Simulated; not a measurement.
Debugging a single point from an input written key by key of C3H2ClF, SMILES FC1(Cl)C=C1 (Python API).

The script reads `c3h2clf.yaml`:
```yaml
crystal:
  periodic: [false, false, false]
  atoms:
    - { symbol: F, position_ang: [1.0983, -0.7185, 1.2751] }
    - { symbol: C, position_ang: [0.6169, -0.1764, 0.0964] }
    - { symbol: Cl, position_ang: [1.735, 0.0472, -1.2113] }
    - { symbol: C, position_ang: [-0.4716, 0.7429, 0.2011] }
    - { symbol: C, position_ang: [-0.7448, -0.4517, -0.2367] }
    - { symbol: H, position_ang: [-0.7875, 1.7188, 0.4656] }
    - { symbol: H, position_ang: [-1.4463, -1.1622, -0.5902] }
basis:
  gaussian: def2-SVP
hamiltonian:
  xc: pbe0
```

Script `c3h2clf_deck.py`:
```python
"""C3H2ClF through the session interface."""

import dft as az

session = az.Session.from_deck("c3h2clf.yaml")
rep = session.plan(threads=1).execute().report

print(f"E = {rep['free_energy_ev']:.6f} eV = {rep['free_energy_ev'] / 27.211386246:.7f} Ha")
print("converged:", rep["converged"], " doubts:", rep["published_state_doubts"] or "none")
symbols = ["F", "C", "Cl", "C", "C", "H", "H"]
```

Running `python c3h2clf_deck.py` prints:
```text
Traceback (most recent call last):
  File "c3h2clf_deck.py", line 5, in <module>
    session = az.Session.from_deck("c3h2clf.yaml")
dft.RefusalError: YAML parse error: error: line 12 column 13: expected mapping start
  --> <input>:12:13
   |
10 |     - { symbol: H, position_ang: [-1.4463, -1.1622, -0.5902] }
11 | basis:
12 |   gaussian: def2-SVP
   |             ^ expected mapping start
13 | hamiltonian:
14 |   xc: pbe0
   |
```

Find the fault and give the corrected script.

The fault: basis as plain word. Mended:

```diff
--- c3h2clf.yaml
+++ c3h2clf.yaml
@@ -12 +12 @@
-  gaussian: def2-SVP
+  gaussian: { orbitals: def2-SVP }
```

After the fix:

```console
$ python c3h2clf_deck.py
E = -18361.442553 eV = -674.7705680 Ha
converged: True  doubts: none
```

What to keep in mind:
- Total energies depend on the basis set; only differences at equal settings carry meaning.
- The geometry is a force-field or estimated start, not a minimum of this method, and the basis set is short of its limit.
- The whole script took 2.5 s on 1 thread of Arm Neoverse V1, with other jobs on the host, peak memory 0.2 GiB.
